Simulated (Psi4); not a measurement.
# MgNH3S (SMILES [NH2][Mg][SH]): wB97X-D/cc-pVQZ-DK (sfX2C, density fitting, sweep point 3)

What is the vertical ionisation energy of MgNH3S at wB97X-D/cc-pVQZ-DK (sfX2C, density fitting, sweep point 3)? 

Program for the calculation: Psi4 1.11.

## 1. The molecule

MgNH3S has 6 atoms, charge 0, and is taken as a singlet. SMILES: `[NH2][Mg][SH]`. Geometry: relaxed at PBE0-D4/def2-TZVP.

Bond lengths: N1–Mg2 1.879 Å, Mg2–S3 2.290 Å, N1–H4 1.009 Å, N1–H5 1.009 Å, S3–H6 1.345 Å. Angles: N1–Mg2–S3 179.2°, Mg2–N1–H4 126.4°, Mg2–N1–H5 126.4°, Mg2–S3–H6 92.8°, H4–N1–H5 107.3°.

## 2. A single-point energy at wB97X-D/cc-pVQZ-DK (sfX2C, density fitting, sweep point 3)

run.py reads:

```python
import psi4

psi4.set_memory('1600 MB')
psi4.set_num_threads(1)
psi4.set_output_file('psi4.out', False)

mol = psi4.geometry("""
0 1
N     -1.94981942     0.36585098    -2.10798949
Mg     0.08843918    -0.00094486     0.77648846
S      2.52788664    -0.43558187     4.32482721
H     -2.22704224     1.97022846    -3.09971776
H     -2.96365748    -1.00684608    -2.95798830
H      4.60375078    -1.01364909     2.97726351
units bohr
symmetry c1
""")

psi4.set_options({
    'basis': 'cc-pVQZ-DK',
    'reference': 'rks',
    'puream': True,
    'scf_type': 'df',
    'dft_radial_points': 99,
    'dft_spherical_points': 590,
    'relativistic': 'x2c',
})

e_tot, wfn = psi4.energy('WB97X-D', return_wfn=True)
print(f'total energy {e_tot:.8f} hartree = {e_tot * 27.211386:.5f} eV')
```

Launch:

```
$ python run.py
```

psi4.out:

```text
[...]
  Running in c1 symmetry.
[...]
  Nuclear repulsion =  107.954577236883964
[...]
  Multiplicity = 1
[...]
  Nalpha       = 19
  Nbeta        = 19
[...]
    Number of basis functions: 263
[...]
    WARNING: The X2C and Dirac Hamiltonians have substatially different eigenvalues!
             This is probably caused by the recontraction of the basis set.
[...]
   @DF-RKS iter   1:  -655.96102509989112   -5.84339e-01   3.68504e-03 DIIS/ADIIS
[...]
   @DF-RKS iter   8:  -656.35437673668946   -1.69053e-07   3.61265e-07 DIIS
[...]
    Orbital Energies [Eh]
    ---------------------
    Doubly Occupied:
       1A    -89.291239     2A    -47.056541     3A    -14.377101
       4A     -8.075684     5A     -5.978294     6A     -5.974084
       7A     -5.971864     8A     -3.241985     9A     -1.963504
      10A     -1.962769    11A     -1.954764    12A     -0.886314
      13A     -0.787918    14A     -0.526130    15A     -0.466426
      16A     -0.435673    17A     -0.361749    18A     -0.326514
      19A     -0.310199
[...]
  @DF-RKS Final Energy:  -656.35437673668946
   => Energetics <=
    Nuclear Repulsion Energy =            107.9545772368839636
    One-Electron Energy =               -1123.7755383355447520
    Two-Electron Energy =                 395.8070580323346235
    DFT Exchange-Correlation Energy =     -36.3389166764435174
    Empirical Dispersion Energy =          -0.0015569939196872
    VV10 Nonlocal Energy =                  0.0000000000000000
    Total Energy =                       -656.3543767366893462
[...]
 Multipole Moments:
 ------------------------------------------------------------------------------------
     Multipole            Electronic (a.u.)      Nuclear  (a.u.)        Total (a.u.)
 ------------------------------------------------------------------------------------
 L = 1.  Multiply by 2.5417464519 to convert [e a0] to [Debye]
 Dipole X            :          1.1618701           -1.3897568           -0.2278868
 Dipole Y            :         -0.1300910            0.1518444            0.0217534
 Dipole Z            :          3.2980678           -4.0268036           -0.7287358
 Magnitude           :                                                    0.7638465
[...]
```

The script printed:

```text
total energy -656.35437674 hartree = -17860.31230 eV
```

It took 47 s on 1 thread of Intel Xeon Platinum 8259CL at 2.50GHz (Skylake/Cascade Lake), shared host; peak memory 1.5 GiB.

## 3. The doublet cation at the same level

calc.py reads:

```python
import psi4

psi4.set_memory(1600000000)
psi4.set_num_threads(1)
psi4.set_output_file('h3mgns.out', False)

geom = psi4.geometry("""
1 2
N     -1.94981942     0.36585098    -2.10798949
Mg     0.08843918    -0.00094486     0.77648846
S      2.52788664    -0.43558187     4.32482721
H     -2.22704224     1.97022846    -3.09971776
H     -2.96365748    -1.00684608    -2.95798830
H      4.60375078    -1.01364909     2.97726351
units au
symmetry c1
""")

options = {'basis': 'cc-pVQZ-DK', 'reference': 'uks', 'puream': True, 'scf_type': 'df', 'dft_radial_points': 99, 'dft_spherical_points': 590, 'maxiter': 150, 'relativistic': 'x2c'}
psi4.set_options(options)

result = psi4.energy("wb97x-d", molecule=geom)
print(f'total energy {result:.8f} hartree = {result * 27.211386:.5f} eV')
for k, v in sorted(psi4.core.scalar_variables().items()):
    print(f'{k:45s} {v:18.10f}')
```

Launch:

```
$ python calc.py
```

h3mgns.out:

```text
[...]
  Running in c1 symmetry.
[...]
  Nuclear repulsion =  107.954577236883964
[...]
  Multiplicity = 2
[...]
  Nalpha       = 19
  Nbeta        = 18
[...]
    Number of basis functions: 263
[...]
    WARNING: The X2C and Dirac Hamiltonians have substatially different eigenvalues!
             This is probably caused by the recontraction of the basis set.
[...]
   @DF-UKS iter   1:  -655.66659823012446   -2.89912e-01   3.45015e-03 DIIS/ADIIS
[...]
   @DF-UKS iter  10:  -656.00556977206793   -2.61264e-07   4.84908e-07 DIIS
[...]
   @S^2 Observed:                7.538067180E-01
[...]
    Orbital Energies [Eh]
    ---------------------
    Alpha Occupied:
       1A    -89.640204     2A    -47.271931     3A    -14.523128
       4A     -8.422106     5A     -6.332039     6A     -6.320566
       7A     -6.315384     8A     -3.457007     9A     -2.178229
      10A     -2.176419    11A     -2.169863    12A     -1.123108
      13A     -1.026822    14A     -0.769486    15A     -0.677100
      16A     -0.671067    17A     -0.664698    18A     -0.579243
      19A     -0.452218
    Alpha Virtual:
      20A     -0.169492    21A     -0.142597    22A     -0.119002
      23A     -0.111605    24A     -0.064424    25A     -0.046787
[...]
  @DF-UKS Final Energy:  -656.00556977206793
   => Energetics <=
    Nuclear Repulsion Energy =            107.9545772368839636
    One-Electron Energy =               -1114.2983988116798173
    Two-Electron Energy =                 386.5385812074027285
    DFT Exchange-Correlation Energy =     -36.1987724107551045
    Empirical Dispersion Energy =          -0.0015569939196872
    VV10 Nonlocal Energy =                  0.0000000000000000
    Total Energy =                       -656.0055697720678154
[...]
 Multipole Moments:
 ------------------------------------------------------------------------------------
     Multipole            Electronic (a.u.)      Nuclear  (a.u.)        Total (a.u.)
 ------------------------------------------------------------------------------------
 L = 1.  Multiply by 2.5417464519 to convert [e a0] to [Debye]
 Dipole X            :          2.5484698           -1.3897568            1.1587130
 Dipole Y            :         -0.3918116            0.1518444           -0.2399672
 Dipole Z            :          5.0075239           -4.0268036            0.9807203
 Magnitude           :                                                    1.5368840
[...]
```

Standard output:

```text
total energy -656.00556977 hartree = -17850.82078 eV
CURRENT ENERGY                                   -656.0055697721
CURRENT REFERENCE ENERGY                         -656.0055697721
DD SOLVATION ENERGY                                 0.0000000000
DFT FUNCTIONAL TOTAL ENERGY                      -656.0040127781
DFT TOTAL ENERGY                                 -656.0055697721
DFT VV10 ENERGY                                     0.0000000000
DFT XC ENERGY                                     -36.1987724108
DISPERSION CORRECTION ENERGY                       -0.0015569939
GRID ELECTRONS ALPHA                               18.9999999307
GRID ELECTRONS BETA                                17.9999999244
GRID ELECTRONS TOTAL                               36.9999998551
NUCLEAR REPULSION ENERGY                          107.9545772369
ONE-ELECTRON ENERGY                             -1114.2983988117
PCM POLARIZATION ENERGY                             0.0000000000
PE ENERGY                                           0.0000000000
SCF ITERATION ENERGY                             -656.0055697721
SCF ITERATIONS                                     10.0000000000
SCF TOTAL ENERGY                                 -656.0055697721
TWO-ELECTRON ENERGY                               386.5385812074
WB97X-D DISPERSION CORRECTION ENERGY               -0.0015569939
XC GRID RADIAL POINTS                              99.0000000000
XC GRID SPHERICAL POINTS                          590.0000000000
XC GRID TOTAL POINTS                           337505.0000000000
```

It took 92 s on 1 thread of Intel Xeon Platinum 8259CL at 2.50GHz (Skylake/Cascade Lake), shared host; peak memory 1.5 GiB.

## 4. What came out

Level: wB97X-D/cc-pVQZ-DK (sfX2C, density fitting, sweep point 3).

| quantity | value |
| --- | --- |
| singlet MgNH3S: total energy | -656.35438 Eh |
| singlet MgNH3S: dipole moment | 1.94 D |
| singlet MgNH3S: HOMO energy | -8.44 eV |
| singlet MgNH3S: LUMO energy | 0.31 eV |
| singlet MgNH3S: HOMO–LUMO gap | 8.75 eV |
| singlet MgNH3S: dispersion energy | -4.09 kJ/mol |
| doublet cation: total energy | -656.00557 Eh |
| doublet cation: HOMO energy (highest over α and β) | -12.31 eV |
| doublet cation: LUMO energy (lowest over α and β) | -10.17 eV |
| doublet cation: dispersion energy | -4.09 kJ/mol |
| doublet cation: ⟨S²⟩ | 0.754 |
| vertical ionisation energy (to the doublet cation) | 9.492 eV |

In words: Removing an electron at fixed nuclei costs 9.49 eV (219 kcal/mol). −ε(HOMO) before ionisation, 8.44 eV, is 1.05 eV below this ionisation energy.
